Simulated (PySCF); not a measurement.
## Peak assignment

Bonds (- single, = double, # triple, : aromatic): F1-C2 1.373 Å, C2-C3 1.506 Å, C3=C4 1.330 Å, C4-C5 1.505 Å, C5-C2 1.550 Å. C2 carries H6; C3 carries H7; C4 carries H8; C5 carries H9, H10. Stereochemistry as in F[C@H]1C=CC1. H10 is cis to F1 on the ring; H9 is trans to F1 on the ring.

In vacuum, no relativistic terms, one conformer. Geometry from GFN2-xTB; B3LYP/pcJ-1 coupling constants (spin–dipole term only in couplings to heteroatoms); GIAO PBE0/pcSseg-1 shieldings; PySCF 2.14.0 with density-fitted response routines.

Shifts are taken against calculated references (same method and geometry level): TMS for 13C (σ = 186.93 ppm) and 1H (σ = 31.72 ppm).

**Question.** Assign these signals to the numbered atoms. 13C{1H} NMR (computed): δ 149.6 (CH, d, J = 14.9 Hz), 147.4 (CH, d, J = 16.7 Hz), 90.5 (CH, d, J = 269.2 Hz), 42.5 (CH2, d, J = 20.4 Hz).

**Answer.** 
149.6 → C4, alkene CH: as expected for a trigonal carbon in a double bond
147.4 → C3, alkene CH
90.5 → C2, allylic sp3 CH bonded to F: pulled downfield by the heteroatom
42.5 → C5, allylic sp3 CH2: saturated and bonded to C and H only

**Question.** Assign these signals to the numbered atoms. 1H NMR (400 MHz, computed): δ 6.63 (ddq, J = 5.4, 3.4, 1.5 Hz, 1H), 6.43 (ddd, J = 3.4, 2.0, 1.1 Hz, 1H), 5.54 (m, 1H), 2.91 (m, 1H), 2.83 (m, 1H).

**Answer.** 
| δ (ppm) | atoms | environment | reason |
| --- | --- | --- | --- |
| 6.63 | H8 | hydrogen on an alkene CH | attached to an sp2 carbon and in the plane of the double bond |
| 6.43 | H7 | hydrogen on an alkene CH | – |
| 5.54 | H6 | hydrogen on an allylic sp3 CH bonded to F | its carbon carries F, hence the downfield position |
| 2.91 | H9 | hydrogen on an allylic sp3 CH2 | allylic position |
| 2.83 | H10 | hydrogen on an allylic sp3 CH2 | – |

H9 and H10 lie closer than the usual error of such a calculation, so a measured spectrum could show them in the other order.

Common functionals overestimate the size of one-bond C–F couplings by tens of Hz; these are unscaled. Splittings below 1 Hz are ignored in the labels, and close J values are merged. Unscaled 3J(H,H) at this level run about 10 % above measured values. Shifts are as computed. Against solution values, carbons near 30 ppm lie about +3 ppm off and those near 130 ppm about +5 ppm. Of 1211 compounds with measured shifts, 218 miss one by over three times the rms of a fit or turn the order of signals round; such compounds aren't used in these exercises.

Wall times with 10 atoms in the input: PBE0/pcSseg-1 NMR shielding, 16 s; B3LYP/pcJ-1 indirect spin-spin coupling, 26 s. They ran on one thread of Arm Neoverse N1. The times give a sense of scale, and aren't a controlled comparison. The hosts were shared, so the times are rough.
